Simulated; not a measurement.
# C2H4O2: rigid torsion scan, by script

A script is to give a rigid torsion scan; the system is C2H4O2. SMILES: CC(=O)O.

All numbers are computed with an electronic-structure code through its Python package. Level of theory: PBE0/cc-pVDZ.

### 1 Starting point

Bond lengths: C1–C2 1.493 Å, C2–O3 1.219 Å, C2–O4 1.346 Å, C1–H5 1.093 Å, C1–H6 1.094 Å, C1–H7 1.093 Å, O4–H8 0.980 Å. Angles: C1–C2–O3 126.6°, C1–C2–O4 112.4°, O3–C2–O4 121.0°, C2–C1–H5 109.8°, C2–C1–H6 109.3°, C2–C1–H7 109.8°, H5–C1–H6 108.6°, H5–C1–H7 110.6°, H6–C1–H7 108.6°, C2–O4–H8 104.1°.

The script holds or builds the structure itself.

### 2 The script

Contents of c2h4o2_torsion.py:

```python
# -*- coding: utf-8 -*-
"""Energy of C2H4O2 as one group turns about a bond."""

import dft as az
from ase import Atoms

BASIS_SET = "cc-pVDZ"
FUNCTIONAL = "PBE0"
FMAX = 0.02

atoms = Atoms(["C", "C", "O", "O", "H", "H", "H", "H"], positions=[
    [-0.9539, -0.0742, -0.1129],
    [0.4857, 0.2949, 0.0279],
    [0.9577, 1.4164, -0.041],
    [1.2706, -0.7753, 0.2509],
    [-1.3075, -0.5447, 0.8079],
    [-1.5431, 0.8297, -0.2918],
    [-1.0821, -0.7484, -0.9632],
    [2.1725, -0.3983, 0.3223],
])

# start the scan from a relaxed geometry
first = az.Crystal.molecule_from_ase(atoms).calculation()
first = first.basis(gaussian=BASIS_SET)
first = first.functional(FUNCTIONAL).relax(force_tolerance=FMAX, max_steps=80)
atoms.positions = first.run(threads=1, pin="off").report["positions_ang"]

start = atoms.get_dihedral(2, 1, 0, 4)
energies = {}
for turn in range(0, 121, 20):
    turned = atoms.copy()
    turned.set_dihedral(2, 1, 0, 4, start + turn, indices=[0, 4, 5, 6])
    calc = az.Crystal.molecule_from_ase(turned).calculation().basis(gaussian=BASIS_SET).functional(FUNCTIONAL)
    energies[round((start + turn) % 360)] = calc.run(threads=1, pin="off").report["free_energy_ev"]
floor = min(energies.values())
print("dihedral O2-C1-C0-H4 (deg)   E - E(min) (kcal/mol)")
for angle, e in sorted(energies.items()):
    print(f"{angle:8d} {23.060548 * (e - floor):14.3f}  " + "#" * int(30 * (e - floor) / max(max(energies.values()) - floor, 1e-9)))
```

### 3 The input behind the calls

The engine receives this input (first run):

```yaml
crystal:
  periodic: [false, false, false]
  atoms:
    - { symbol: C, position_ang: [-0.9539, -0.0742, -0.1129] }
    - { symbol: C, position_ang: [0.4857, 0.2949, 0.0279] }
    - { symbol: O, position_ang: [0.9577, 1.4164, -0.041] }
    - { symbol: O, position_ang: [1.2706, -0.7753, 0.2509] }
    - { symbol: H, position_ang: [-1.3075, -0.5447, 0.8079] }
    - { symbol: H, position_ang: [-1.5431, 0.8297, -0.2918] }
    - { symbol: H, position_ang: [-1.0821, -0.7484, -0.9632] }
    - { symbol: H, position_ang: [2.1725, -0.3983, 0.3223] }
basis:
  gaussian:
    orbitals: cc-pVDZ
hamiltonian:
  xc: pbe0
relax:
  f_tol: 0.02
  max_steps: 80
```

### 4 Running it

The run is started by

```
$ python c2h4o2_torsion.py
```

Output:

```text
dihedral O2-C1-C0-H4 (deg)   E - E(min) (kcal/mol)
     239          0.000
     259          0.160  ######
     279          0.491  ####################
     299          0.707  ##############################
     319          0.659  ###########################
     339          0.423  #################
     359          0.238  ##########
```

It took 25 s on 1 thread of AMD EPYC 7R43 (Zen 3), shared host; peak memory 0.21 GiB.

Lines on the test bed's own set-up are left out of the output.

A comment line of the script is reworded here; the code is as run.

### 5 How the relaxation of run 0 went

Relaxation path:

| step | energy from step 1 (eV) | largest force component (eV/Å) |
| --- | --- | --- |
| 1 | 0.0000 | 0.9546 |
| 2 | -0.0181 | 0.2928 |
| 3 | -0.0214 | 0.0289 |
| 4 | -0.0216 | 0.0192 |

Step 1 is the start.

Before: Bond lengths: C1–C2 1.493 Å, C2–O3 1.219 Å, C2–O4 1.346 Å, C1–H5 1.093 Å, C1–H6 1.094 Å, C1–H7 1.093 Å, O4–H8 0.980 Å. Angles: C1–C2–O3 126.6°, C1–C2–O4 112.4°, O3–C2–O4 121.0°, C2–C1–H5 109.8°, C2–C1–H6 109.3°, C2–C1–H7 109.8°, H5–C1–H6 108.6°, H5–C1–H7 110.6°, H6–C1–H7 108.6°, C2–O4–H8 104.1°.

After: Bond lengths: C1–C2 1.498 Å, C2–O3 1.205 Å, C2–O4 1.349 Å, C1–H5 1.100 Å, C1–H6 1.095 Å, C1–H7 1.100 Å, O4–H8 0.972 Å. Angles: C1–C2–O3 126.1°, C1–C2–O4 111.6°, O3–C2–O4 122.4°, C2–C1–H5 109.8°, C2–C1–H6 109.6°, C2–C1–H7 109.8°, H5–C1–H6 110.3°, H5–C1–H7 107.1°, H6–C1–H7 110.3°, C2–O4–H8 105.1°.

Run 0 is this relaxation; the runs after it count from 1.

### 6 The runs side by side

One row for each of the 7 runs:

| run | turn (°) | energy from run 1 (eV) | SCF cycles | CPU time (s) |
| --- | --- | --- | --- | --- |
| 1 | 0 | 0.0000 | 16 | 1.6 |
| 2 | 20 | 0.0070 | 16 | 1.5 |
| 3 | 40 | 0.0213 | 16 | 1.5 |
| 4 | 60 | 0.0307 | 16 | 1.5 |
| 5 | 80 | 0.0286 | 16 | 2 |
| 6 | 100 | 0.0183 | 16 | 1.6 |
| 7 | 120 | 0.0103 | 16 | 1.9 |

### 7 What came out

```
              quantity     value
         runs compared         7
       range of energy  0.031 eV
lowest point, turn (°)         0
```

In words: The lowest point lies at a turn of 0°, the highest 0.031 eV (3.0 kJ/mol) above it at 60°. The grid can miss the true lowest and highest points, and the rest of the molecule is held rigid. Run 0: The relaxation took 3 moves; the largest shift is 0.026 Å. The scan is rigid and the energies are electronic, in a modest basis. With rigid groups the curve can differ much from the relaxed path, the start wasn't checked as a minimum of this torsion, and equivalent turns needn't return to the same energy.
